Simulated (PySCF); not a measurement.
# N2H3 (hydrazinyl radical) at U-r2SCAN/def2-TZVP

What is the energy change on altering one bond length of N2H3 (hydrazinyl radical) at U-r2SCAN/def2-TZVP? The job is set up through a Python script.

The results are computed with PySCF 2.14.0.

2 further runs of the same task are left out: 2 set aside as unsound or not needed. Runs told in other sessions of the task aren't counted.

**1. Starting point**

N2H3 has 5 atoms, charge 0, and is taken as a doublet. As SMILES, `[NH]N`. The coordinates come from a GFN2-xTB relaxation. This is one conformer, not always the lowest.

Bond lengths: N1–N2 1.335 Å, N1–H3 1.020 Å, N2–H4 1.011 Å, N2–H5 1.017 Å. Angles: N1–N2–H4 112.8°, N1–N2–H5 121.7°, N2–N1–H3 109.8°, H4–N2–H5 116.1°.

**2. A single-point energy at U-r2SCAN/def2-TZVP**

Input file calc.py:

```python
from pyscf import gto, dft

mol = gto.Mole()
mol.atom = '''
N     -0.174970    -0.805480     0.447260
N     -0.126270     0.251970    -0.365880
H      0.751750    -0.989150     0.831090
H     -1.043070     0.577800    -0.638700
H      0.592550     0.964850    -0.273770
'''
mol.verbose = 3
mol.basis = 'def2-tzvp'
mol.spin = 1
mol.max_memory = 1860
mol.build()

ks = dft.UKS(mol, xc='r2scan')
ks.grids.level = 5
ks.conv_tol = 1e-10
ks.kernel()
if not ks.converged:
    ks = ks.newton().run(ks.mo_coeff, ks.mo_occ)

e_final = ks.e_tot
print('E = %.10f Eh' % e_final)
```

Command:

```console
$ OMP_NUM_THREADS=1 python calc.py
```

The program printed:

```text
converged SCF energy = -111.214294650642  <S^2> = 0.75546593  2S+1 = 2.0054585
E = -111.2142946506 Eh
```

It took 37 s on 1 thread of Arm Neoverse V1, shared host; peak memory 0.46 GiB.

**3. The distorted shape at the same level**

Input file calc.py:

```python
from pyscf import gto, dft

mol = gto.M(
    atom='''
N     -0.358256    -2.121658     1.306207
N     -0.238616     0.476154    -0.691413
H      1.392991    -2.468744     2.031541
H     -1.971117     1.091884    -1.206968
H      1.119757     1.823302    -0.517350
''',
    max_memory=1860,
    spin=1,
    unit='bohr',
    verbose=4,
    charge=0,
    basis='def2-tzvp',
)

calc0 = dft.UKS(mol)
calc0.xc = 'r2scan'
calc0.grids.level = 5
calc0.conv_tol = 1e-10
calc0.kernel()
if not calc0.converged:
    calc0 = calc0.newton().run(calc0.mo_coeff, calc0.mo_occ)

e_final = calc0.e_tot
print('E(%s) = %.9f' % ('R2SCAN', e_final))
```

Command:

```console
$ OMP_NUM_THREADS=1 python calc.py
```

The program printed:

```text
PySCF version 2.14.0

[INPUT] num. atoms = 5
[INPUT] num. electrons = 17
[INPUT] charge = 0
[INPUT] spin (= nelec alpha-beta = 2S) = 1
[INPUT] symmetry False subgroup None
[INPUT] Mole.unit = bohr
[INPUT] Symbol           X                Y                Z      unit          X                Y                Z       unit  Magmom
[INPUT]  1 N     -0.189580910875  -1.122733062966   0.691214977144 AA   -0.358256000000  -2.121658000000   1.306207000000 Bohr   0.0
[INPUT]  2 N     -0.126270149361   0.251969845688  -0.365880002934 AA   -0.238616000000   0.476154000000  -0.691413000000 Bohr   0.0
[INPUT]  3 H      0.737139092217  -1.306403064395   1.075045200250 AA    1.392991000000  -2.468744000000   2.031541000000 Bohr   0.0
[INPUT]  4 H     -1.043070196457   0.577800129768  -0.638699959910 AA   -1.971117000000   1.091884000000  -1.206968000000 Bohr   0.0
[INPUT]  5 H      0.592549886168   0.964849867025  -0.273769830069 AA    1.119757000000   1.823302000000  -0.517350000000 Bohr   0.0

nuclear repulsion = 31.2998532890133
number of shells = 34
number of NR pGTOs = 116
number of NR cGTOs = 80
basis = def2-tzvp
ecp = {}

[... 37 lines left out ...]
WARN: HOMO -0.212270759301752 >= LUMO -0.212270759301759
[... 54 lines left out ...]
converged SCF energy = -111.15166034434  <S^2> = 0.75664029  2S+1 = 2.0066293
E(R2SCAN) = -111.151660344
```

Run time: 40 s. Hardware: 1 thread of Arm Neoverse V1, shared host; peak memory 0.46 GiB.

**4. Summary of results**

Level: U-r2SCAN/def2-TZVP.

```
                                                         quantity          value
                                        first shape: total energy  -111.21429 Eh
                                       first shape: dipole moment         2.59 D
                  first shape: HOMO energy (highest over α and β)       -4.16 eV
                   first shape: LUMO energy (lowest over α and β)       -1.42 eV
                                                first shape: ⟨S²⟩          0.755
                                    distorted shape: total energy  -111.15166 Eh
                                   distorted shape: dipole moment         2.04 D
              distorted shape: HOMO energy (highest over α and β)       -5.79 eV
               distorted shape: LUMO energy (lowest over α and β)       -2.94 eV
                                            distorted shape: ⟨S²⟩          0.757
energy change with the N1–N2 bond stretched from 1.335 to 1.735 Å       1.704 eV
```

With the N1–N2 bond stretched from 1.335 to 1.735 Å the energy rises by 1.70 eV (164 kJ/mol). The first shape isn't relaxed at this level, so the change isn't measured from a minimum. Mulliken charges (distorted shape) run from -0.47 on N2 to +0.26 on H4.
